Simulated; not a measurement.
Band gap (eV) of layered crystals, and of trigonal Se (chains), AsSe (molecules) and Tl₄HgI₆ (an ionic halide without layers), at two levels: r²SCAN (plane waves, PAW), and HSE06 (plane waves, PAW).

r²SCAN values are at the measured cell, HSE06 values at the measured cell.

```
solid                      r²SCAN  HSE06  shift (eV)
-------------------------  ------  -----  ----------
Tl₄HgI₆ (P4/mnc, No. 128)    1.60   2.05       +0.45
litharge SnO                 0.19   0.42       +0.23
graphite                     0.00   0.00        0.00
2H MoTe₂                     0.82   1.11       +0.29
hexagonal BN                 4.79   5.54       +0.75
trigonal Se                  1.27   1.78       +0.51
AsSe (P2₁/c, No. 14)         1.25   1.67       +0.42
black phosphorus             0.00   0.13       +0.13
```

The shifts run from 0.00 eV to +0.75 eV, with a median of +0.36 eV.

Over all 8 rows HSE06 is the larger in 7.

Database compounds that came out metallic weren't drawn.

The program's runs of these crystals have no spin polarisation.

Spin–orbit coupling is included only where a level's name says +SOC; with heavier elements it mostly lowers gaps and can invert bands. A gap of zero means that the bands touch or overlap. Density-functional gaps are differences of (generalised) Kohn–Sham levels. The program's density-functional and Hartree–Fock values are scalar-relativistic unless marked +SOC, with PAW data made under PBE.
